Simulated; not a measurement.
The same path of C2H7N3O (13 atoms, charge 0, multiplicity 1) was run twice with different band settings. Lost on the way: C1–H8. Made: N2–H8.

Method: RKS B3LYP-D4/def2-SVP.

Relaxed end points:

```xyz
13
Properties=species:S:1:pos:R:3
C -0.494 -1.385 -1.386
N 0.002 -1.164 -0.242
C 0.138 0.207 0.243
N -0.686 0.438 1.410
N 1.512 0.363 0.650
O -0.280 1.127 -0.755
H -0.820 -0.587 -2.074
H -0.613 -2.429 -1.715
H -1.645 0.149 1.214
H -0.340 -0.137 2.177
H 1.678 1.339 0.895
H 2.131 0.124 -0.124
H -0.564 1.920 -0.279
```

```xyz
13
Properties=species:S:1:pos:R:3
C -0.870 -1.374 -1.695
N -0.109 -1.102 -0.669
C 0.117 0.180 0.082
N -0.707 0.319 1.257
N 1.487 0.130 0.517
O -0.207 1.204 -0.812
H -1.344 -0.407 -1.984
H 0.436 -1.851 -0.234
H -1.684 0.146 1.022
H -0.429 -0.352 1.973
H 1.688 0.926 1.122
H 2.106 0.183 -0.291
H -0.462 1.964 -0.271
```

Common settings: spring 5.0 eV/Å²; optimiser quadratic models (default); start path through a guess of the saddle point; force threshold 0.03 eV/Å; iteration limit 60; end points relaxed.

| run | movable images | climbing image |
| --- | --- | --- |
| 1 | 7 | yes |
| 2 | 8 | no |

What does each run give, and how far can it be trusted?

Run 1: converged after 22 iterations, highest image 3.565 eV above the first end. Neighbouring images differ by up to 1.6 eV, so the band resolves the path poorly. A vibrational analysis at the climbing image gives one clearly imaginary mode, 1954i cm⁻¹: a first-order saddle point.
Run 2: converged after 18 iterations, highest image 3.427 eV above the first end. Neighbouring images differ by up to 1.5 eV, so the band resolves the path poorly. No image climbed, so the highest image needn't sit at the top of the path.
The orbitals stay closed-shell, which can raise the energy where a bond breaks towards radicals; this wasn't checked here.

Wall time of the runs: B3LYP-D4/def2-SVP relaxation (2 runs, 13 atoms), 43 to 55 s each; B3LYP-D4/def2-SVP vibrational analysis, 1.8 min; B3LYP-D4/def2-SVP path search (2 runs, 13 atoms), 4.4 to 4.7 min each. They ran on 2 threads of Intel Xeon 6975P-C (Granite Rapids). Launch command: `dft run input.yaml --threads 2 --pin off --max-ram 3072MiB --backend cpu --events-out ev --progress --plain --runs-dir out`. This isn't a like-for-like benchmark. The hosts were shared, and the program was a development build.
